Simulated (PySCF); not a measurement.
# SiH2 (SMILES [H][Si][H]) at CCSD(T)/SBKJC (core potential)

Aim: the vertical ionisation energy of SiH2 at CCSD(T)/SBKJC (core potential), from 2 runs. 

The results are computed with PySCF 2.14.0.

9 further runs of the same task are left out: 9 set aside as unsound or not needed.

## (1) The structure to begin with

SiH2: 3 atoms, total charge 0, spin state singlet. SMILES: `[H][Si][H]`. The coordinates come from a GFN2-xTB relaxation.

Bond lengths: Si1–H2 1.486 Å, Si1–H3 1.485 Å. Angles: H2–Si1–H3 97.1°.

## (2) The energy at CCSD(T)/SBKJC (core potential)

input.py

```python
from pyscf import gto, scf, cc

mol = gto.M(
    atom='Si 0.005220 -0.008160 -0.655700; H 1.110230 -0.020010 0.337410; H -1.115450 0.028170 0.318290',
    ecp={'Si': 'sbkjc'},
    basis='sbkjc',
    max_memory=1860,
    charge=0,
    verbose=4,
)

hf = scf.RHF(mol)
hf.conv_tol = 1e-10
hf.kernel()
if not hf.converged:
    hf = hf.newton().run(hf.mo_coeff, hf.mo_occ)

mycc = cc.CCSD(hf)
mycc.kernel()
e_t = mycc.ccsd_t()
energy = mycc.e_tot + e_t
print('E(%s) = %.9f' % ('CCSD(T)', energy))
```

Command:

```bash
$ OMP_NUM_THREADS=1 python input.py
```

Standard output:

```text
PySCF version 2.14.0

[INPUT] num. atoms = 3
[INPUT] num. electrons = 6
[INPUT] charge = 0
[INPUT] spin (= nelec alpha-beta = 2S) = 0
[INPUT] symmetry False subgroup None
[INPUT] Mole.unit = angstrom
[INPUT] Symbol           X                Y                Z      unit          X                Y                Z       unit  Magmom
[INPUT]  1 Si     0.005220000000  -0.008160000000  -0.655700000000 AA    0.009864370370  -0.015420165176  -1.239093419877 Bohr   0.0
[INPUT]  2 H      1.110230000000  -0.020010000000   0.337410000000 AA    2.098030635276  -0.037813419753   0.637612491689 Bohr   0.0
[INPUT]  3 H     -1.115450000000   0.028170000000   0.318290000000 AA   -2.107895005646   0.053233584929   0.601480928188 Bohr   0.0

nuclear repulsion = 3.08755062536756
number of shells = 8
number of NR pGTOs = 22
number of NR cGTOs = 12
basis = sbkjc
ecp = {'Si': 'sbkjc'}

[... 33 lines left out ...]
converged SCF energy = -4.79532799448835
[... 11 lines left out ...]
Init t2, MP2 energy = -4.83438350753512  E_corr(MP2) -0.0390555130467771
[... 10 lines left out ...]
CCSD converged
[... 2 lines left out ...]
E(CCSD(T)) = -4.852984805
```

Run time: 0.48 s. Hardware: 1 thread of Arm Neoverse V2, shared host; peak memory 0.13 GiB.

## (3) The doublet cation at the same level

calc.py

```python
from pyscf import gto, cc

molecule = gto.M(
    atom=[
    ('Si', (0.005220, -0.008160, -0.655700)),
    ('H', (1.110230, -0.020010, 0.337410)),
    ('H', (-1.115450, 0.028170, 0.318290)),
],
    max_memory=1860,
    verbose=4,
    ecp={'Si': 'sbkjc'},
    spin=1,
    basis='sbkjc',
    charge=1,
)

myscf = molecule.UHF()
myscf.conv_tol = 1e-10
myscf.kernel()
if not myscf.converged:
    myscf = myscf.newton().run(myscf.mo_coeff, myscf.mo_occ)

mycc = cc.CCSD(myscf)
mycc.kernel()
e_t = mycc.ccsd_t()
energy = mycc.e_tot + e_t
print('Final energy', energy)
```

Command:

```bash
$ OMP_NUM_THREADS=1 python calc.py
```

Standard output:

```text
PySCF version 2.14.0

[INPUT] num. atoms = 3
[INPUT] num. electrons = 5
[INPUT] charge = 1
[INPUT] spin (= nelec alpha-beta = 2S) = 1
[INPUT] symmetry False subgroup None
[INPUT] Mole.unit = angstrom
[INPUT] Symbol           X                Y                Z      unit          X                Y                Z       unit  Magmom
[INPUT]  1 Si     0.005220000000  -0.008160000000  -0.655700000000 AA    0.009864370370  -0.015420165176  -1.239093419877 Bohr   0.0
[INPUT]  2 H      1.110230000000  -0.020010000000   0.337410000000 AA    2.098030635276  -0.037813419753   0.637612491689 Bohr   0.0
[INPUT]  3 H     -1.115450000000   0.028170000000   0.318290000000 AA   -2.107895005646   0.053233584929   0.601480928188 Bohr   0.0

nuclear repulsion = 3.08755062536756
number of shells = 8
number of NR pGTOs = 22
number of NR cGTOs = 12
basis = sbkjc
ecp = {'Si': 'sbkjc'}

[... 57 lines left out ...]
converged SCF energy = -4.49421033133292  <S^2> = 0.7514486  2S+1 = 2.0014481
[... 11 lines left out ...]
Init t2, MP2 energy = -0.0307505724462205
[... 12 lines left out ...]
UCCSD converged
[... 2 lines left out ...]
Final energy -4.540326198998797
```

Run time: 0.6 s. Hardware: 1 thread of Arm Neoverse V2, shared host; peak memory 0.13 GiB.

## (4) Results

At CCSD(T)/SBKJC (core potential):

| quantity | value |
| --- | --- |
| singlet SiH2: total energy | -4.85298 Eh |
| singlet SiH2: dipole moment (Hartree–Fock density) | 1.48 D |
| singlet SiH2: HOMO energy (Hartree–Fock orbitals) | -8.79 eV |
| singlet SiH2: LUMO energy (Hartree–Fock orbitals) | -0.02 eV |
| singlet SiH2: HOMO–LUMO gap (Hartree–Fock orbitals) | 8.77 eV |
| singlet SiH2: correlation energy | -57.7 mEh |
| singlet SiH2: (T) correction | -0.42 mEh |
| singlet SiH2: T1 diagnostic | 0.010 |
| doublet cation: total energy | -4.54033 Eh |
| doublet cation: HOMO energy (Hartree–Fock orbitals) (highest over α and β) | -18.79 eV |
| doublet cation: LUMO energy (Hartree–Fock orbitals) (lowest over α and β) | -7.67 eV |
| doublet cation: correlation energy | -46.1 mEh |
| doublet cation: (T) correction | -0.48 mEh |
| doublet cation: ⟨S²⟩ of the reference determinant | 0.751 |
| doublet cation: T1 diagnostic | 0.009 |
| vertical ionisation energy (to the doublet cation) | 8.508 eV |

Removing an electron at fixed nuclei costs 8.51 eV (821 kJ/mol). The triples (singlet SiH2) make up 0.7 % of the correlation energy. Mulliken charges (doublet cation) of the mean-field density run from +0.01 on H3 to +0.98 on Si1; they depend strongly on the basis. The triples (doublet cation) make up 1.0 % of the correlation energy.
